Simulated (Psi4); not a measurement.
**r2SCAN/6-31G(d) (spherical functions) run of C5H10 (1-pentene)**

Aim: the vertical singlet–triplet gap of C5H10 (1-pentene) at r2SCAN/6-31G* (spherical functions), from 2 runs. 

The calculation is run with Psi4 1.11.

## 1. The structure to begin with

The species is C5H10 (15 atoms), meant as a singlet with charge 0. As SMILES, `C=CCCC`. The coordinates come from a PBE0-D4/def2-TZVP relaxation. This is one conformer, not always the lowest.

Bond lengths: C1–C2 1.326 Å, C2–C3 1.492 Å, C3–C4 1.529 Å, C4–C5 1.519 Å, C1–H6 1.084 Å, C1–H7 1.086 Å, C2–H8 1.090 Å, C3–H9 1.097 Å, C3–H10 1.095 Å, C4–H11 1.095 Å, C4–H12 1.096 Å, C5–H13 1.094 Å, C5–H14 1.092 Å, C5–H15 1.092 Å. Some angles: C1–C2–C3 125.5°, C2–C3–C4 113.0°, C3–C4–C5 113.2°, C1–C2–H8 118.8°, C3–C2–H8 115.7°, C2–C1–H6 121.7°, C2–C1–H7 121.3°, C2–C3–H9 108.9°, C2–C3–H10 109.6°, C4–C3–H9 108.6°.

## 2. Energy and gradient at r2SCAN/6-31G(d) (spherical functions)

c5h10.in

```
memory 1600 mb

molecule geom {
  0 1
  C     -0.88023443     2.82495158     3.10160749
  C     -0.20163378     0.47148667     2.57683054
  C      1.76368139    -0.28553762     0.70222223
  C      0.72338716    -1.95870113    -1.41200336
  C     -1.16539410    -0.60679106    -3.09707215
  H     -2.32870950     3.24390387     4.48791057
  H      0.00075589     4.42347091     2.16335847
  H     -1.14366225    -1.07525416     3.55778737
  H      3.26620263    -1.31978473     1.68620262
  H      2.63579000     1.40709007    -0.11017103
  H      2.30527690    -2.65090781    -2.55094130
  H     -0.15968186    -3.63469923    -0.57428777
  H     -0.29800981     1.03141252    -4.01207754
  H     -2.78205480     0.07766774    -2.01085757
  H     -1.87536421    -1.85382133    -4.58088510
  units bohr
  symmetry c1
  no_reorient
  no_com
}

set basis 6-31G*
set puream true
set e_convergence 1e-09
set d_convergence 1e-08
set scf_type pk
set dft_radial_points 99
set dft_spherical_points 590

energy_value, wavefunction = gradient("r2scan", return_wfn=True)
oeprop(wavefunction, "DIPOLE", "MAYER_INDICES", "LOWDIN_CHARGES", title="R2SCAN")
```

Started as:

```bash
$ psi4 -i c5h10.in -o c5h10.out -n 1
```

c5h10.out:

```text
[...]
  Running in c1 symmetry.
[...]
  Nuclear repulsion =  174.111530670141377
[...]
  Multiplicity = 1
[...]
  Nalpha       = 20
  Nbeta        = 20
[...]
    Number of basis functions: 90
[...]
   @RKS iter   1:  -195.91474067661392   -2.50775e-01   1.01811e-02 ADIIS/DIIS
[...]
   @RKS iter  12:  -196.38838479771445   -1.90425e-12   5.63039e-09 DIIS
[...]
    Orbital Energies [Eh]
    ---------------------
    Doubly Occupied:
       1A    -10.038417     2A    -10.034921     3A    -10.034080
       4A    -10.025425     5A    -10.019510     6A     -0.770783
       7A     -0.712845     8A     -0.642341     9A     -0.558053
      10A     -0.515336    11A     -0.427023    12A     -0.419493
      13A     -0.405366    14A     -0.367727    15A     -0.350568
      16A     -0.316898    17A     -0.313597    18A     -0.297882
      19A     -0.289211    20A     -0.226202
[...]
  @RKS Final Energy:  -196.38838479771445
   => Energetics <=
    Nuclear Repulsion Energy =            174.1115306701413772
    One-Electron Energy =                -607.3425679155476473
    Two-Electron Energy =                 267.5966649332543739
    DFT Exchange-Correlation Energy =     -30.7540124855625905
    Empirical Dispersion Energy =           0.0000000000000000
    VV10 Nonlocal Energy =                  0.0000000000000000
    Total Energy =                       -196.3883847977144512
[...]
  -Total Gradient:
     Atom            X                  Y                   Z
    ------   -----------------  -----------------  -----------------
       1        0.002690974203    -0.008847750009    -0.001881633903
       2       -0.001042040999     0.007719483168     0.000619441780
       3       -0.001617886157    -0.000821936254    -0.000879734096
       4       -0.000541498544     0.002269268783     0.000818189472
       5        0.001575896708    -0.000907595080     0.001046016573
       6        0.002192229956    -0.001140721811    -0.002057287933
       7       -0.001115452898    -0.002536018884     0.001173936033
       8        0.001267355791     0.002824877744    -0.001278704790
       9       -0.002744308585     0.001883109119    -0.001335155188
      10       -0.001442671318    -0.002583728073     0.001419222335
      11       -0.002500825058     0.001100021002     0.001905529019
      12        0.001448930493     0.002618508918    -0.001309907852
[...]
 Multipole Moments:
 ------------------------------------------------------------------------------------
     Multipole            Electronic (a.u.)      Nuclear  (a.u.)        Total (a.u.)
 ------------------------------------------------------------------------------------
 L = 1.  Multiply by 2.5417464519 to convert [e a0] to [Debye]
 Dipole X            :         -1.0014169            1.0593804            0.0579635
 Dipole Y            :         -2.4401334            2.3215285           -0.1186049
 Dipole Z            :         -9.3392644            9.2855472           -0.0537172
 Magnitude           :                                                    0.1425217
[...]
```

Wall time 55 s (1 thread of AMD EPYC 9R45 (Zen 5), shared host); peak memory 1 GiB.

## 3. The triplet: a single-point energy at U-r2SCAN/6-31G(d) (spherical functions)

input.inp

```
memory 1.6 GB

molecule molecule1 {
  0 3
  C     -0.465800     1.494900     1.641300
  C     -0.106700     0.249500     1.363600
  C      0.933300    -0.151100     0.371600
  C      0.382800    -1.036500    -0.747200
  C     -0.616700    -0.321100    -1.638900
  H     -1.232300     1.716600     2.374900
  H      0.000400     2.340800     1.144800
  H     -0.605200    -0.569000     1.882700
  H      1.728400    -0.698400     0.892300
  H      1.394800     0.744600    -0.058300
  H      1.219900    -1.402800    -1.349900
  H     -0.084500    -1.923400    -0.303900
  H     -0.157700     0.545800    -2.123100
  H     -1.472200     0.041100    -1.064100
  H     -0.992400    -0.981000    -2.424100
  units angstrom
  symmetry c1
  no_reorient
  no_com
}

set {
  basis                6-31G*
  reference            uks
  puream               true
  e_convergence        1e-09
  d_convergence        1e-08
  scf_type             pk
  dft_radial_points    99
  dft_spherical_points 590
  maxiter              200
}

e_tot, wfn = energy('r2scan', return_wfn=True)
oeprop(wfn, 'WIBERG_LOWDIN_INDICES', 'MAYER_INDICES', 'QUADRUPOLE', title='R2SCAN')
```

Started as:

```bash
$ psi4 -i input.inp -o input.out -n 1
```

input.out:

```text
[...]
  Running in c1 symmetry.
[...]
  Nuclear repulsion =  174.111530566750531
[...]
  Multiplicity = 3
[...]
  Nalpha       = 21
  Nbeta        = 19
[...]
    Number of basis functions: 90
[...]
   @UKS iter   1:  -195.76335749947265   -9.93915e-02   1.00771e-02 DIIS/ADIIS
[...]
   @UKS iter  15:  -196.23194950041275   -1.08002e-12   3.40463e-09 DIIS
[...]
   @S^2 Observed:                2.010910688E+00
[...]
    Orbital Energies [Eh]
    ---------------------
    Alpha Occupied:
       1A    -10.034045     2A    -10.033194     3A    -10.032643
       4A    -10.029526     5A    -10.021065     6A     -0.785206
       7A     -0.729963     8A     -0.648730     9A     -0.562308
      10A     -0.522238    11A     -0.434969    12A     -0.422628
      13A     -0.410885    14A     -0.372415    15A     -0.354375
      16A     -0.327086    17A     -0.318525    18A     -0.299364
      19A     -0.289809    20A     -0.281186    21A     -0.065667
    Alpha Virtual:
      22A      0.098783    23A      0.114534    24A      0.126977
      25A      0.144318    26A      0.155492    27A      0.165299
[...]
  @UKS Final Energy:  -196.23194950041275
   => Energetics <=
    Nuclear Repulsion Energy =            174.1115305667505311
    One-Electron Energy =                -607.1037275603939634
    Two-Electron Energy =                 267.5941777113273474
    DFT Exchange-Correlation Energy =     -30.8339302180966328
    Empirical Dispersion Energy =           0.0000000000000000
    VV10 Nonlocal Energy =                  0.0000000000000000
    Total Energy =                       -196.2319495004127532
[...]
 Multipole Moments:
 ------------------------------------------------------------------------------------
     Multipole            Electronic (a.u.)      Nuclear  (a.u.)        Total (a.u.)
 ------------------------------------------------------------------------------------
 L = 1.  Multiply by 2.5417464519 to convert [e a0] to [Debye]
 Dipole X            :         -1.0302944            1.0593805            0.0290860
 Dipole Y            :         -2.3963736            2.3215285           -0.0748450
 Dipole Z            :         -9.3219605            9.2855473           -0.0364132
 Magnitude           :                                                    0.0881686
 L = 2.  Multiply by 1.3450342976 to convert [e a0^2] to [Debye ang]
 Quadrupole XX       :       -100.5648818           75.8765897          -24.6882921
 Quadrupole XY       :         32.5035922          -32.2706659            0.2329263
[...]
```

Run time: 96 s. Hardware: 1 thread of AMD EPYC 9R45 (Zen 5), shared host; peak memory 1 GiB.

## 4. Outcome

Level: r2SCAN/6-31G* (spherical functions).

```
                                        quantity          value
                           singlet: total energy  -196.38838 Eh
                          singlet: dipole moment         0.36 D
                            singlet: HOMO energy       -6.16 eV
                            singlet: LUMO energy        0.04 eV
                          singlet: HOMO–LUMO gap        6.20 eV
               singlet: largest force on an atom     0.485 eV/Å
                           triplet: total energy  -196.23195 Eh
                          triplet: dipole moment         0.22 D
     triplet: HOMO energy (highest over α and β)       -1.79 eV
                                   triplet: ⟨S²⟩          2.011
vertical energy of the triplet above the singlet       4.257 eV
```

What this shows: At this shape the triplet lies 4.26 eV (411 kJ/mol) above the singlet. The largest force (singlet) is 0.49 eV/Å: the shape isn't a stationary point for this species at this level.
